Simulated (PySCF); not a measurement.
# C5H7F: a tour of settings

Which settings matter for C5H7F (`C[C@H]1C=C(F)C1`)?

Computed with PySCF 2.14.0, with density-fitted response routines of our own, on a single molecule, in the gas phase or a continuum. Atoms are numbered from 0 throughout.

## (1) Starting geometry

13 atoms, charge 0, multiplicity 1; geometry from: GFN2-xTB.

Bonds of the start (Å): C0–C1 1.52, C1–C2 1.52, C2–C3 1.32, C3–F4 1.34, C3–C5 1.49, C5–C1 1.56, C0–H6 1.09, C0–H7 1.09, C0–H8 1.09, C1–H9 1.09, C2–H10 1.07, C5–H11 1.09, C5–H12 1.09.

## (2) TDDFT and polarisability: BP86/def2-SVPD

The job: settings as JSON, then the geometry in Å.

```
{"job": {"kind": "uv", "xc": "BP86", "basis": "def2-SVPD", "nstates": 3, "ntriplets": 0, "tda": true, "scf": {"guess": "1e", "max_cycle": 95}}, "charge": 0, "multiplicity": 1}
C     -1.572834    -0.325393    -0.248948
C     -0.328870     0.123539     0.498025
C      0.786541    -0.898176     0.603792
C      1.617426    -0.137755    -0.093202
F      2.890699    -0.267557    -0.485442
C      0.672197     0.998777    -0.315959
H     -2.117825    -1.061138     0.337956
H     -2.229875     0.521129    -0.436239
H     -1.302272    -0.776493    -1.200719
H     -0.603703     0.569944     1.455837
H      0.842311    -1.862054     1.069437
H      0.956396     1.941422     0.148611
H      0.385422     1.174241    -1.350875
```

Method: TDA BP86/def2-SVPD, vertical, gas phase, core orbitals frozen in the response.

Started as:

```
OMP_NUM_THREADS=1 python probes_run.py task.json out
```

This one command runs all jobs of the session in turn.

What it wrote:

```text
final grid: 105248 points
cycle   1  E = -145.2686648157  dE =  9.091e+01  |g| = 1.312e+01  |ddm| = 4.582e+02
cycle   2  E = -158.7734484648  dE = -1.350e+01  |g| = 1.447e+01  |ddm| = 4.631e+02
cycle   3  E = -267.3037353959  dE = -1.085e+02  |g| = 7.614e+00  |ddm| = 1.061e+02
cycle   4  E = -279.4992473570  dE = -1.220e+01  |g| = 5.314e+00  |ddm| = 1.846e+02
cycle   5  E = -271.4039697037  dE =  8.095e+00  |g| = 5.766e+00  |ddm| = 1.769e+02
cycle   6  E = -293.1194953977  dE = -2.172e+01  |g| = 2.454e+00  |ddm| = 2.846e+01
cycle   7  E = -293.5248896934  dE = -4.054e-01  |g| = 1.626e+00  |ddm| = 3.148e+00
cycle   8  E = -294.1370862323  dE = -6.122e-01  |g| = 9.783e-01  |ddm| = 3.246e+00
cycle   9  E = -294.2412614568  dE = -1.042e-01  |g| = 6.263e-01  |ddm| = 1.571e+00
cycle  10  E = -294.3082201743  dE = -6.696e-02  |g| = 2.548e-01  |ddm| = 5.930e-01
cycle  11  E = -294.3192097576  dE = -1.099e-02  |g| = 1.515e-01  |ddm| = 4.702e-01
cycle  12  E = -294.3235881287  dE = -4.378e-03  |g| = 5.261e-02  |ddm| = 2.735e-01
cycle  13  E = -294.3241823116  dE = -5.942e-04  |g| = 2.681e-02  |ddm| = 1.329e-01
cycle  14  E = -294.3243240176  dE = -1.417e-04  |g| = 5.957e-03  |ddm| = 4.556e-02
cycle  15  E = -294.3243322820  dE = -8.264e-06  |g| = 1.981e-03  |ddm| = 1.359e-02
cycle  16  E = -294.3243332146  dE = -9.326e-07  |g| = 2.828e-04  |ddm| = 5.192e-03
cycle  17  E = -294.3243331954  dE =  1.915e-08  |g| = 1.985e-04  |ddm| = 1.042e-03
cycle  18  E = -294.3243332056  dE = -1.016e-08  |g| = 5.478e-05  |ddm| = 5.542e-04
cycle  19  E = -294.3243332064  dE = -7.890e-10  |g| = 1.171e-05  |ddm| = 1.482e-04
converged SCF energy = -294.3243332064

Static polarisability (au): isotropic 59.900, principal 49.604 60.422 69.672

Singlet excitations
state   eV       nm        f      main configurations
  1   6.4161    193.2   0.02250   H->L+1 0.90, H->L 0.09
  2   6.9161    179.3   0.03131   H->L+2 0.77, H->L 0.11
  3   7.0298    176.4   0.07930   H->L+3 0.35, H->L 0.28, H->L+2 0.22
```

Wall time 28 s (1 thread of Arm Neoverse V2, shared host); peak memory 0.49 GiB.

Despite a poor start guess, the SCF converged in 19 cycles.

The orbitals next to the gap, with their largest atomic shares:

```csv
orbital,eV,atoms
HOMO−3,-8.57,"F4 18 %, C1 13 %, C2 13 %"
HOMO−2,-8.16,"C5 24 %, F4 20 %, C1 14 %"
HOMO−1,-7.99,"C1 23 %, C2 20 %, C5 19 %"
HOMO,-6.08,"C2 34 %, C3 27 %, F4 13 %"
LUMO,-0.56,"C3 32 %, C2 32 %, F4 8 %"
LUMO+1,0.37,"C0 16 %, C5 13 %, C2 10 %"
LUMO+2,0.85,"C3 24 %, F4 17 %, H9 10 %"
```

With each of the 3 states as a Gaussian band of 0.4 eV half-width at 1/e, the curve within the window shown has maxima at 177 nm (ε 4,500) L/(mol cm). Beyond the last state computed it falls off for lack of states. The curve at chosen wavelengths:

nm, ε (L/mol/cm) and a bar:
```
      169       2269 ###############
      171       3069 ####################
      173       3787 #########################
      174       4075 ###########################
      176       4445 ##############################
      178       4510 ##############################
      180       4295 #############################
      181       4106 ###########################
      183       3628 ########################
      185       3098 ####################
      187       2592 #################
      188       2362 ###############
      190       1961 #############
      192       1634 ##########
      194       1365 #########
      195       1248 ########
      197       1035 ######
      199        847 #####
      201        678 ####
      202        601 ###
      204        462 ##
      206        345 ##
      208        250 #
      209        210 #
      211        145 
      213         97
```

Leading natural transition orbitals of singlet state 3: the hole lies on C2 36 %; C3 27 %; F4 12 %; the particle on H9 28 %; H10, H11 about 11 % each; H8, H12 about 8 % each.

Leading natural transition orbitals of singlet state 1: the hole lies on C2 38 %; C3 28 %; F4 11 %; the particle on 4 H atoms about 13 % each; H9, H11 about 11 % each; H10 7 %.

Further results of this job:

```
           property  computed
  dipole moment (D)      1.66
polarisability (Å³)      8.88
 HOMO–LUMO gap (eV)      5.53
      −ε(HOMO) (eV)      6.08
```

Orbitals, density, ELF and potential are computed afterwards from the orbital file.

Frontier orbitals at BP86/def2-SVPD, with the share of their density that lies nearest to each atom:

| orbital | energy (eV) | lies on |
| --- | --- | --- |
| HOMO | -6.08 | C2 38 %; C3 29 %; F4 11 % |
| LUMO | -0.56 | C3 35 %; C2 27 %; H10 12 % |

ELF in a plane through or near 7 of the atoms.

Ten even steps from '0' (0.00) to '9' (1.00):
```
0000000000000000000000000000
0000000000000000000000000000
0000000000000000000000000000
0000000000000000000000000000
0000000000000000000000000000
0000000001122210000210000000
0000000003567620018997100000
0000000003522630059999400000
0000021016721763469998300000
0000255337975767844863000000
0000377652243557834875100000
0000367535863774569999500000
0000133104624451039999600000
0000000001589850007998100000
0000000001899981000100000000
0000000001899981000000000000
0000000000267610000000000000
0000000000000000000000000000
0000000000000000000000000000
0000000000000000000000000000
```
The map spans 10.9 Å across and 9.6 Å up, centred on the molecule. Atoms in the plane (x, y in Å): C0 (1.6, 0.0), C2 (-0.7, -1.2), C3 (-1.6, -0.3), C5 (-0.8, 1.0), H6 (2.2, -0.9), H7 (2.1, 0.9), H10 (-0.6, -2.2).

On the surface of density 0.002 e/bohr³ the electrostatic potential runs from -0.75 V near F4 to 0.77 V near H10.

## (3) Ultraviolet spectrum: wB97X-D/Sadlej pVTZ in methanol

Settings changed since step 2:

```diff
@@ -1,2 +1,2 @@
-{"job": {"kind": "uv", "xc": "BP86", "basis": "def2-SVPD", "nstates": 3, "ntriplets": 0, "tda": true, "scf": {"guess": "1e", "max_cycle": 95}}, "charge": 0, "multiplicity": 1}
+{"job": {"kind": "uv", "xc": "wB97X-D", "basis": "Sadlej pVTZ", "solvent": "methanol", "nstates": 3, "ntriplets": 5, "tda": false, "scf": {"conv": 1e-07, "aux": "def2-qzvpp-jkfit"}}, "charge": 0, "multiplicity": 1}
 C     -1.572834    -0.325393    -0.248948
```

With the program's defaults for keys left out, this is: TDDFT wB97X-D/Sadlej pVTZ, vertical, IEF-PCM methanol (non-equilibrium linear response), core orbitals frozen in the response.

What it wrote:

```text
final grid: 105248 points
cycle   1  E = -294.4623712627  dE =  1.100e+00  |g| = 4.695e-01  |ddm| = 3.081e+01
cycle   2  E = -294.4705198868  dE = -8.149e-03  |g| = 4.730e-01  |ddm| = 5.612e+00
cycle   3  E = -294.5079055842  dE = -3.739e-02  |g| = 4.427e-02  |ddm| = 2.925e+00
cycle   4  E = -294.5083121896  dE = -4.066e-04  |g| = 2.035e-02  |ddm| = 3.900e-01
cycle   5  E = -294.5084093848  dE = -9.720e-05  |g| = 5.690e-03  |ddm| = 2.779e-01
cycle   6  E = -294.5084173794  dE = -7.995e-06  |g| = 1.673e-03  |ddm| = 6.868e-02
cycle   7  E = -294.5084183760  dE = -9.966e-07  |g| = 6.181e-04  |ddm| = 2.319e-02
cycle   8  E = -294.5084185301  dE = -1.541e-07  |g| = 1.316e-04  |ddm| = 1.004e-02
cycle   9  E = -294.5084185386  dE = -8.503e-09  |g| = 5.779e-05  |ddm| = 3.237e-03
converged SCF energy = -294.5084185386

Static polarisability (au): isotropic 78.187, principal 66.961 78.656 88.945

Singlet excitations
state   eV       nm        f      main configurations
  1   6.5137    190.3   0.01774   H->L 0.64, H->L+2 0.10, H->L+3 0.09
  2   6.8670    180.6   0.14004   H->L+8 0.36, H->L+2 0.34, H->L+3 0.19
  3   7.1231    174.1   0.03965   H->L+3 0.40, H->L+7 0.16, H->L 0.14

Triplet excitations (Tamm-Dancoff, eV): 4.6441 6.4943 7.0283 7.1842 7.2793
```

It took 25 s on 1 thread of Arm Neoverse V2, shared host; peak memory 0.97 GiB.

In short: HOMO -8.89 eV, LUMO 1.16 eV; lowest singlet 6.51 eV.

## (4) Ultraviolet spectrum: PBE/def2-SVPD

Settings changed since step 3:

```diff
@@ -1,2 +1,2 @@
-{"job": {"kind": "uv", "xc": "wB97X-D", "basis": "Sadlej pVTZ", "solvent": "methanol", "nstates": 3, "ntriplets": 5, "tda": false, "scf": {"conv": 1e-07, "aux": "def2-qzvpp-jkfit"}}, "charge": 0, "multiplicity": 1}
+{"job": {"kind": "uv", "xc": "PBE", "basis": "def2-SVPD", "nstates": 1, "ntriplets": 2, "tda": false, "scf": {"aux": "def2-qzvpp-jkfit", "damp": 0.3}}, "charge": 0, "multiplicity": 1}
 C     -1.572834    -0.325393    -0.248948
```

Method: TDDFT PBE/def2-SVPD, vertical, gas phase, core orbitals frozen in the response.

What it wrote:

```text
damping 0.30 in the first 6 cycles
final grid: 105248 points
cycle   1  E = -293.8904125163  dE =  6.265e-01  |g| = 5.846e-01  |ddm| = 6.099e+00
cycle   2  E = -293.9088705418  dE = -1.846e-02  |g| = 5.211e-01  |ddm| = 1.378e+00
cycle   3  E = -293.8791173824  dE =  2.975e-02  |g| = 6.049e-01  |ddm| = 1.516e+00
cycle   4  E = -293.7767244882  dE =  1.024e-01  |g| = 8.579e-01  |ddm| = 2.235e+00
cycle   5  E = -293.6165918047  dE =  1.601e-01  |g| = 1.137e+00  |ddm| = 3.195e+00
cycle   6  E = -291.7267729139  dE =  1.890e+00  |g| = 2.978e+00  |ddm| = 7.940e+00
cycle   7  E = -262.6655447102  dE =  2.906e+01  |g| = 7.555e+00  |ddm| = 2.992e+01
cycle   8  E = -293.2596128657  dE = -3.059e+01  |g| = 1.875e+00  |ddm| = 2.908e+01
cycle   9  E = -293.7250073525  dE = -4.654e-01  |g| = 1.182e+00  |ddm| = 3.139e+00
cycle  10  E = -293.9650432646  dE = -2.400e-01  |g| = 1.922e-01  |ddm| = 1.824e+00
cycle  11  E = -293.9730155608  dE = -7.972e-03  |g| = 1.105e-01  |ddm| = 6.070e-01
cycle  12  E = -293.9756972724  dE = -2.682e-03  |g| = 2.229e-02  |ddm| = 1.594e-01
cycle  13  E = -293.9757837691  dE = -8.650e-05  |g| = 1.310e-02  |ddm| = 6.548e-02
cycle  14  E = -293.9758193638  dE = -3.559e-05  |g| = 2.764e-03  |ddm| = 2.120e-02
cycle  15  E = -293.9758208472  dE = -1.483e-06  |g| = 8.781e-04  |ddm| = 5.963e-03
cycle  16  E = -293.9758210372  dE = -1.900e-07  |g| = 1.616e-04  |ddm| = 1.995e-03
cycle  17  E = -293.9758210444  dE = -7.131e-09  |g| = 3.456e-05  |ddm| = 5.183e-04
cycle  18  E = -293.9758210447  dE = -2.976e-10  |g| = 9.998e-06  |ddm| = 1.030e-04
converged SCF energy = -293.9758210447

Static polarisability (au): isotropic 59.742, principal 49.357 60.255 69.615

Singlet excitations
state   eV       nm        f      main configurations
  1   6.1582    201.3   0.02120   H->L+1 0.84, H->L 0.15

Triplet excitations (Tamm-Dancoff, eV): 4.5732 6.0930
```

It took 23 s on 1 thread of Arm Neoverse V2, shared host; peak memory 0.5 GiB.

Key values: HOMO -6.00 eV, LUMO -0.50 eV; lowest singlet 6.16 eV.

## (5) Spin-spin couplings: LC-wPBE/cc-pVDZ

Settings changed since step 4:

```diff
@@ -1,2 +1,2 @@
-{"job": {"kind": "uv", "xc": "PBE", "basis": "def2-SVPD", "nstates": 1, "ntriplets": 2, "tda": false, "scf": {"aux": "def2-qzvpp-jkfit", "damp": 0.3}}, "charge": 0, "multiplicity": 1}
+{"job": {"kind": "j", "xc": "LC-wPBE", "basis": "cc-pVDZ"}, "charge": 0, "multiplicity": 1}
 C     -1.572834    -0.325393    -0.248948
```

Method: LC-wPBE/cc-pVDZ indirect spin-spin coupling, non-relativistic, gas phase.

What it wrote:

```text
coarse grid: 10856 points
cycle   1  E = -294.2986677913  dE =  1.255e+00  |g| = 4.960e-01  |ddm| = 6.325e+00
cycle   2  E = -294.3153844307  dE = -1.672e-02  |g| = 4.730e-01  |ddm| = 1.374e+00
cycle   3  E = -294.3513491628  dE = -3.596e-02  |g| = 4.902e-02  |ddm| = 6.050e-01
cycle   4  E = -294.3519223307  dE = -5.732e-04  |g| = 1.791e-02  |ddm| = 1.012e-01
cycle   5  E = -294.3519998497  dE = -7.752e-05  |g| = 7.284e-03  |ddm| = 3.927e-02
cycle   6  E = -294.3520123364  dE = -1.249e-05  |g| = 1.305e-03  |ddm| = 1.268e-02
cycle   7  E = -294.3520131804  dE = -8.441e-07  |g| = 7.367e-04  |ddm| = 3.898e-03
final grid: 105248 points
cycle   8  E = -294.3617273864  dE = -4.350e-05  |g| = 9.342e-03  |ddm| = 6.250e-02
cycle   9  E = -294.3617264517  dE =  9.347e-07  |g| = 1.034e-02  |ddm| = 2.354e-02
cycle  10  E = -294.3617440535  dE = -1.760e-05  |g| = 5.249e-04  |ddm| = 1.214e-02
cycle  11  E = -294.3617441719  dE = -1.184e-07  |g| = 2.088e-04  |ddm| = 1.336e-03
cycle  12  E = -294.3617441282  dE =  4.367e-08  |g| = 3.415e-05  |ddm| = 4.372e-04
cycle  13  E = -294.3617441286  dE = -3.340e-10  |g| = 1.360e-05  |ddm| = 8.700e-05
converged SCF energy = -294.3617441286

Indirect spin-spin couplings (Hz)
  i      j    bonds     total        FC       PSO       DSO        SD
  0 C    1 C    1     50.370    50.417    -0.261     0.215         -
  0 C    2 C    2     -3.774    -3.664    -0.119     0.009         -
  0 C    3 C    3      5.889     5.787     0.137    -0.035         -
  0 C    4 F    4      6.692     6.856     0.337    -0.259    -0.242
  0 C    5 C    2     -1.636    -1.555    -0.086     0.005         -
  0 C    6 H    1    125.676   124.156     0.849     0.671         -
  0 C    7 H    1    125.195   123.673     0.849     0.673         -
  0 C    8 H    1    125.445   123.960     0.770     0.715         -
  0 C    9 H    2     -2.043    -1.998     0.131    -0.176         -
  0 C   10 H    3      0.899     0.938     0.125    -0.164         -
  0 C   11 H    3      1.036     1.153     0.223    -0.340         -
  0 C   12 H    3      2.656     2.578    -0.038     0.116         -
  1 C    2 C    1     54.028    54.255    -0.479     0.252         -
  1 C    3 C    2     -4.812    -5.059     0.159     0.089         -
  1 C    4 F    3     12.241    16.016    -4.004    -0.382     0.612
  1 C    5 C    1     44.024    42.977     0.803     0.245         -
  1 C    6 H    2     -2.860    -2.894     0.121    -0.087         -
  1 C    7 H    2     -2.974    -2.980     0.094    -0.088         -
  1 C    8 H    2     -3.412    -3.427     0.089    -0.074         -
  1 C    9 H    1    142.523   141.199     0.248     1.076         -
  1 C   10 H    2      1.988     2.157     0.192    -0.361         -
  1 C   11 H    2     -2.551    -2.749     0.325    -0.127         -
  1 C   12 H    2     -2.803    -3.068     0.374    -0.108         -
  2 C    3 C    1     92.750   100.558    -8.097     0.288         -
  2 C    4 F    2     10.245    28.352   -28.482    -0.324    10.699
  2 C    5 C    2     -1.276    -1.219    -0.073     0.016         -
  2 C    6 H    3      2.113     2.117    -0.014     0.010         -
  2 C    7 H    3      7.915     8.092     0.238    -0.415         -
  2 C    8 H    3      2.001     1.927    -0.030     0.103         -
  2 C    9 H    2     -5.870    -5.908     0.154    -0.115         -
  2 C   10 H    1    159.970   159.512    -0.489     0.947         -
  2 C   11 H    3      8.857     9.084     0.202    -0.430         -
  2 C   12 H    3      8.205     8.430     0.199    -0.424         -
  3 C    4 F    1   -259.223  -242.175   -13.357     0.975    -4.666
  3 C    5 C    1     59.182    59.954    -1.064     0.293         -
  3 C    6 H    4     -0.750    -0.664     0.203    -0.289         -
  3 C    8 H    4     -0.362    -0.413    -0.022     0.073         -
  3 C    9 H    3     10.278    10.454     0.108    -0.284         -
  3 C   10 H    2     -5.384    -4.071    -0.829    -0.484         -
  3 C   11 H    2     -9.603    -9.680     0.120    -0.044         -
  3 C   12 H    2     -9.622    -9.690     0.099    -0.031         -
  4 F    5 C    2     22.468    21.154    -1.229    -0.193     2.735
  4 F    7 H    5      0.710     1.149     0.753    -1.098    -0.094
  4 F    8 H    5      0.739     0.658     0.224    -0.517     0.374
  4 F    9 H    4     10.433    12.448    -0.356    -1.494    -0.166
  4 F   10 H    3    -12.596    -6.350    -4.933    -1.043    -0.269
  4 F   11 H    3     -7.634    -8.492     1.399    -0.795     0.254
  4 F   12 H    3     -7.593    -8.367     1.299    -0.795     0.270
  5 C    6 H    3      8.445     8.574     0.286    -0.414         -
  5 C    7 H    3      1.959     1.946     0.021    -0.008         -
  5 C    8 H    3      2.095     2.048    -0.023     0.070         -
  5 C    9 H    2     -2.100    -2.256     0.273    -0.116         -
  5 C   10 H    3      7.608     7.846     0.378    -0.617         -
  5 C   11 H    1    144.725   143.392     0.408     0.925         -
  5 C   12 H    1    145.937   144.599     0.383     0.955         -
  6 H    7 H    2    -12.568   -12.042     2.126    -2.652         -
  6 H    8 H    2    -12.589   -12.087     2.035    -2.538         -
  6 H    9 H    3      2.033     2.096     0.356    -0.419         -
  6 H   11 H    4     -0.213     0.277     1.201    -1.691         -
  6 H   12 H    4     -0.509    -0.066     1.107    -1.550         -
  7 H    8 H    2    -12.208   -11.688     2.047    -2.566         -
  7 H    9 H    3      1.833     1.904     0.358    -0.429         -
  7 H   10 H    4     -0.859    -0.343     1.183    -1.699         -
  7 H   11 H    4      0.174     0.362     0.431    -0.619         -
  8 H    9 H    3      8.426     9.341     1.894    -2.809         -
  8 H   10 H    4     -0.275    -0.128     0.376    -0.523         -
  8 H   11 H    4     -0.666    -0.210     1.096    -1.552         -
  9 H   10 H    3      1.103     1.487     0.886    -1.270         -
  9 H   11 H    3      2.984     2.788    -0.046     0.243         -
  9 H   12 H    3      0.728     1.427     1.524    -2.222         -
 10 H   11 H    4     -2.254    -1.511     1.421    -2.163         -
 10 H   12 H    4     -2.282    -1.536     1.426    -2.172         -
 11 H   12 H    2    -13.776   -13.339     1.834    -2.270         -
```

It took 17 s on 1 thread of Arm Neoverse V2, shared host; peak memory 0.56 GiB.

The basis is not made for couplings: without tight functions at the nuclei these values are rough.

A choice of the couplings up to four bonds, sorted by the number of bonds, with means over like pairs; isotopes 13C, 19F, 1H:

| pair | bonds | J (Hz) | Fermi contact (Hz) | dihedral (°) |
| --- | --- | --- | --- | --- |
| C3–F4 | 1 | -259.2 | -242.2 | – |
| C2–H10 | 1 | 160.0 | 159.5 | – |
| C5–H12 | 1 | 145.9 | 144.6 | – |
| C5–H11 | 1 | 144.7 | 143.4 | – |
| C1–H9 | 1 | 142.5 | 141.2 | – |
| C0–H6 | 1 | 125.4 | 123.9 | – |
| C2–C3 | 1 | 92.8 | 100.6 | – |
| C3–C5 | 1 | 59.2 | 60.0 | – |
| C1–C2 | 1 | 54.0 | 54.3 | – |
| F4–C5 | 2 | 22.5 | 21.2 | – |
| H11–H12 | 2 | -13.8 | -13.3 | – |
| H6–H7 | 2 | -12.5 | -11.9 | – |
| C2–F4 | 2 | 10.2 | 28.4 | – |
| C3–H12 | 2 | -9.6 | -9.7 | – |
| C3–H11 | 2 | -9.6 | -9.7 | – |
| C2–H9 | 2 | -5.9 | -5.9 | – |
| C3–H10 | 2 | -5.4 | -4.1 | – |
| C1–C3 | 2 | -4.8 | -5.1 | – |
| F4–H10 | 3 | -12.6 | -6.3 | -1 |
| C1–F4 | 3 | 12.2 | 16.0 | – |
| C3–H9 | 3 | 10.3 | 10.5 | – |
| C2–H11 | 3 | 8.9 | 9.1 | – |
| C2–H12 | 3 | 8.2 | 8.4 | – |
| F4–H11 | 3 | -7.6 | -8.5 | -64 |
| C5–H10 | 3 | 7.6 | 7.8 | – |
| F4–H12 | 3 | -7.6 | -8.4 | 66 |
| C0–C3 | 3 | 5.9 | 5.8 | – |
| F4–H9 | 4 | 10.4 | 12.4 | – |
| C0–F4 | 4 | 6.7 | 6.9 | – |
| H10–H12 | 4 | -2.3 | -1.5 | – |
| H10–H11 | 4 | -2.3 | -1.5 | – |

The spin-dipole term was solved for some atoms only; pairs without it lack that part.

(Continued in part 2 of 2.)
